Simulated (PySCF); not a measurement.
Identify the unknown among the candidates.

All candidates are C6H8.

* Triplet: lowest triplet excitation (Tamm–Dancoff): 2.49 eV [TDA PBE0/def2-SVPD]
* Polarisability: 91.4 au [PBE0/def2-SVPD]
* Rotational structure: rotational constants A, B, C: 26.807, 1.360, 1.294 GHz [GFN2-xTB]
* UV, first state: lowest singlet excitation: 4.85 eV (256 nm, f = 1.092) [TDDFT PBE0/def2-SVPD]
* Dipole: 0.00 D [PBE0/def2-SVPD]

The electronic properties come from PySCF, for the isolated species, density fitting. Levels stand in brackets. The structure is a single GFN2-xTB conformer in the gas phase; no vibrational or solvent corrections.

Task: Which candidate is it?
A. `C=C=C=C(C)C`
B. `C=C/C=C/C=C`
C. `C=CC#CCC`
D. `CC#CC1CC1`

Result: B. It is `C=C/C=C/C=C`. Numbering: `[CH2:1]=[CH:2]/[CH:3]=[CH:4]/[CH:5]=[CH2:6]`. Its formula, C6H8, gives 3 degrees of unsaturation: 0 rings and 3 π bonds in the structure found. S1 is mainly HOMO→LUMO (weight 0.98); the largest Löwdin shares of the orbital it empties are 0.18 on each of 2 atoms of one kind (terminal =CH2 carbon) and 0.17 on each of 2 atoms of one kind (alkene CH carbon), of the orbital it fills 0.18 on each of 2 atoms of one kind (terminal =CH2 carbon) and 0.15 on each of 2 atoms of one kind (alkene CH carbon). The vanishing dipole is forced by symmetry. The optimised geometry has point group C2h and is an asymmetric top.

The others, at the same levels:
- `CC#CC1CC1` fails: its computed lowest singlet excitation is 6.22 eV (199 nm, f = 0.002) (against 4.85 eV), lowest triplet excitation (Tamm–Dancoff) is 5.31 eV (against 2.49 eV) and static isotropic polarisability is 70.4 au (against 91.4 au).
- `C=CC#CCC` fails: its computed lowest singlet excitation is 5.16 eV (240 nm, f = 0.000) (against 4.85 eV), lowest triplet excitation (Tamm–Dancoff) is 3.39 eV (against 2.49 eV) and static isotropic polarisability is 76.8 au (against 91.4 au).
- `C=C=C=C(C)C` fails: its computed lowest singlet excitation is 4.32 eV (287 nm, f = 0.000) (against 4.85 eV), static isotropic polarisability is 86.5 au (against 91.4 au) and rotational constant A is 8.443 GHz (against 26.807 GHz).

Each candidate is one conformer, not necessarily the lowest. The conformers computed, where there is a choice (atom-mapped SMILES and torsion angles):
- `[CH2:1]=[CH:2]/[CH:3]=[CH:4]/[CH:5]=[CH2:6]`: C1–C2–C3–C4 180°, C3–C4–C5–C6 180°

Run times: 4 timed runs behind this (TDDFT PBE0/def2-SVPD; inputs of 14 atoms) took 30 to 34 s of wall time each, on one thread of Arm Neoverse N1 or Intel Xeon at 2.7 GHz (where recorded). Some hosts were shared with other jobs.
